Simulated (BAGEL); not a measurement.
# ROHF/6-31G(d) (density fitting with qzvpp-jkfit, spherical functions) run of Si2H5O (SMILES O[SiH][SiH3])

What is the vertical doublet–quartet gap of Si2H5O at ROHF/6-31G* (density fitting with qzvpp-jkfit, spherical functions)? 

The calculation is run with BAGEL 1.2.2.

8 further runs of the same task are left out: 4 that didn't finish, 4 set aside as unsound or not needed.

**1. The molecule**

The species is Si2H5O (8 atoms), meant as a doublet with charge 0. SMILES: `O[SiH][SiH3]`. Geometry: relaxed at PBE0-D4/def2-TZVP. This is one conformer, not always the lowest.

Bond lengths: O1–Si2 1.657 Å, Si2–Si3 2.344 Å, O1–H4 0.959 Å, Si2–H5 1.490 Å, Si3–H6 1.488 Å, Si3–H7 1.491 Å, Si3–H8 1.489 Å. Angles: O1–Si2–Si3 114.2°, O1–Si2–H5 104.7°, Si3–Si2–H5 113.1°, Si2–O1–H4 116.9°, Si2–Si3–H6 108.0°, Si2–Si3–H7 114.5°, Si2–Si3–H8 108.6°, H6–Si3–H7 108.9°, H6–Si3–H8 108.7°, H7–Si3–H8 108.0°.

**2. A single-point energy at ROHF/6-31G(d) (density fitting with qzvpp-jkfit, spherical functions)**

Input file input.json:

```json
{ "bagel" : [

{
  "title" : "molecule",
  "basis" : "6-31gs.json",
  "df_basis" : "qzvpp-jkfit",
  "angstrom" : true,
  "geometry" : [
    { "atom" : "O", "xyz" : [   -0.929000,    0.938400,   -1.717100 ] },
    { "atom" : "Si", "xyz" : [    0.090400,    1.134000,   -0.425000 ] },
    { "atom" : "Si", "xyz" : [    0.314200,   -0.774200,    0.917600 ] },
    { "atom" : "H", "xyz" : [   -1.805900,    0.598400,   -1.530300 ] },
    { "atom" : "H", "xyz" : [    1.378700,    1.582300,   -1.024400 ] },
    { "atom" : "H", "xyz" : [    1.190000,   -0.426800,    2.069000 ] },
    { "atom" : "H", "xyz" : [    0.883900,   -1.960400,    0.216700 ] },
    { "atom" : "H", "xyz" : [   -1.030200,   -1.148700,    1.437600 ] }
  ]
},
{ "title" : "rohf", "nopen" : 1 },
{ "title" : "print", "file" : "orbitals.molden", "orbitals" : true }

]}
```

The basis set 6-31G* is read from a file made from the Basis Set Exchange's data (not shown).

The run is started by

```bash
BAGEL_NUM_THREADS=1 BAGEL input.json > input.out
```

Output:

```text
* using 1 threads per process

  ===============================================================
  ===============================================================

  *** Geometry ***

  { "atom" : "O", "xyz" : [     -1.755556,      1.773319,     -3.244849 ] },
  { "atom" : "Si", "xyz" : [      0.170831,      2.142949,     -0.803134 ] },
  { "atom" : "Si", "xyz" : [      0.593752,     -1.463026,      1.734013 ] },
  { "atom" : "H", "xyz" : [     -3.412656,      1.130812,     -2.891848 ] },
  { "atom" : "H", "xyz" : [      2.605365,      2.990114,     -1.935835 ] },
  { "atom" : "H", "xyz" : [      2.248774,     -0.806535,      3.909843 ] },
  { "atom" : "H", "xyz" : [      1.670329,     -3.704619,      0.409504 ] },
  { "atom" : "H", "xyz" : [     -1.946796,     -2.170728,      2.716670 ] },

  Number of auxiliary basis functions:      423

  Since a DF basis is specified, we compute 2- and 3-index integrals:
    o Being stored without compression. Storage requirement is 0.012 GB

  Number of basis functions:       60
  Number of electrons      :       41

    * METHOD: MOLECULE                             0.16

  *** Open-shell HF ***

  === Nuclear Repulsion ===
   142.9484794232

      * DIIS with orbital gradients will be used.

  === ROHF iteration (6-31gs.json) ===
      0       -655.39829587          0.04771663           0.08
      1       -655.50557587          0.03295785           0.07
      2       -655.54847592          0.02243958           0.06
      3       -655.58241430          0.00152803           0.05
      4       -655.58309774          0.00048169           0.06
      5       -655.58328453          0.00019333           0.08
      6       -655.58333123          0.00004684           0.08
      7       -655.58335683          0.00001511           0.08
      8       -655.58336085          0.00000356           0.08
      9       -655.58336208          0.00000193           0.08
     10       -655.58336231          0.00000070           0.08
     11       -655.58336232          0.00000023           0.08
     12       -655.58336234          0.00000009           0.08
     13       -655.58336234          0.00000004           0.08
     14       -655.58336234          0.00000002           0.08
     15       -655.58336234          0.00000001           0.08
    * SCF iteration converged.

    * S^2 (ROHF) is 0.7500

    * Permanent dipole moment:
           (    0.394339,     0.137721,    -0.391681) a.u.

    * METHOD: ROHF                                 1.26

    * METHOD: PRINT                                0.01

  ===============================================================
```

Wall time 1.6 s (1 thread of Arm Neoverse V2, shared host); peak memory 0.083 GiB.

**3. The quartet, same level**

Input file input.json:

```json
{ "bagel": [

{
  "title": "molecule",
  "basis": "6-31gs.json",
  "df_basis": "qzvpp-jkfit",
  "angstrom": true,
  "geometry": [
    { "atom": "O", "xyz": [      -0.929000,       0.938400,      -1.717100 ] },
    { "atom": "Si", "xyz": [       0.090400,       1.134000,      -0.425000 ] },
    { "atom": "Si", "xyz": [       0.314200,      -0.774200,       0.917600 ] },
    { "atom": "H", "xyz": [      -1.805900,       0.598400,      -1.530300 ] },
    { "atom": "H", "xyz": [       1.378700,       1.582300,      -1.024400 ] },
    { "atom": "H", "xyz": [       1.190000,      -0.426800,       2.069000 ] },
    { "atom": "H", "xyz": [       0.883900,      -1.960400,       0.216700 ] },
    { "atom": "H", "xyz": [      -1.030200,      -1.148700,       1.437600 ] }
  ]
},

{ "title": "rohf", "nopen": 3 },

{ "title": "print", "file": "orbitals.molden", "orbitals": true }

]}
```

The basis set 6-31G* is read from a file made from the Basis Set Exchange's data (not shown).

The run is started by

```bash
BAGEL_NUM_THREADS=1 BAGEL input.json > input.out
```

Output:

```text
* using 1 threads per process

  ===============================================================
  ===============================================================

  *** Geometry ***

  { "atom" : "O", "xyz" : [     -1.755556,      1.773319,     -3.244849 ] },
  { "atom" : "Si", "xyz" : [      0.170831,      2.142949,     -0.803134 ] },
  { "atom" : "Si", "xyz" : [      0.593752,     -1.463026,      1.734013 ] },
  { "atom" : "H", "xyz" : [     -3.412656,      1.130812,     -2.891848 ] },
  { "atom" : "H", "xyz" : [      2.605365,      2.990114,     -1.935835 ] },
  { "atom" : "H", "xyz" : [      2.248774,     -0.806535,      3.909843 ] },
  { "atom" : "H", "xyz" : [      1.670329,     -3.704619,      0.409504 ] },
  { "atom" : "H", "xyz" : [     -1.946796,     -2.170728,      2.716670 ] },

  Number of auxiliary basis functions:      423

  Since a DF basis is specified, we compute 2- and 3-index integrals:
    o Being stored without compression. Storage requirement is 0.012 GB

  Number of basis functions:       60
  Number of electrons      :       41

    * METHOD: MOLECULE                             0.16

  *** Open-shell HF ***

  === Nuclear Repulsion ===
   142.9484794232

      * DIIS with orbital gradients will be used.

  === ROHF iteration (6-31gs.json) ===
      0       -655.07976578          0.04935685           0.08
      1       -655.13913503          0.05036606           0.07
      2       -655.21147572          0.04040196           0.06
      3       -655.34124095          0.00318639           0.05
      4       -655.34662959          0.00194402           0.05
      5       -655.34929359          0.00100802           0.08
      6       -655.35026046          0.00041809           0.08
      7       -655.35054468          0.00018008           0.08
      8       -655.35061998          0.00009519           0.08
      9       -655.35065143          0.00005620           0.08
     10       -655.35065889          0.00002844           0.08
     11       -655.35066302          0.00001318           0.08
     12       -655.35066234          0.00000553           0.08
     13       -655.35066271          0.00000208           0.08
     14       -655.35066248          0.00000119           0.08
     15       -655.35066247          0.00000070           0.08
     16       -655.35066246          0.00000043           0.08
     17       -655.35066247          0.00000025           0.06
     18       -655.35066247          0.00000017           0.05
     19       -655.35066248          0.00000007           0.06
     20       -655.35066248          0.00000003           0.08
     21       -655.35066248          0.00000001           0.08
     22       -655.35066248          0.00000001           0.08
    * SCF iteration converged.

    * S^2 (ROHF) is 3.7500

    * Permanent dipole moment:
           (    0.139347,     0.579089,    -0.608148) a.u.

    * METHOD: ROHF                                 1.73

    * METHOD: PRINT                                0.01

  ===============================================================
```

Wall time 2 s (1 thread of Arm Neoverse V2, shared host); peak memory 0.083 GiB.

**4. Summary of results**

At ROHF/6-31G* (density fitting with qzvpp-jkfit, spherical functions):

```
                                        quantity          value
                           doublet: total energy  -655.58336 Eh
                          doublet: dipole moment         1.46 D
                                   doublet: ⟨S²⟩          0.750
                           quartet: total energy  -655.35066 Eh
                          quartet: dipole moment         2.16 D
                                   quartet: ⟨S²⟩          3.750
vertical energy of the quartet above the doublet       6.332 eV
```

What this shows: At this shape the quartet lies 6.33 eV (611 kJ/mol) above the doublet.
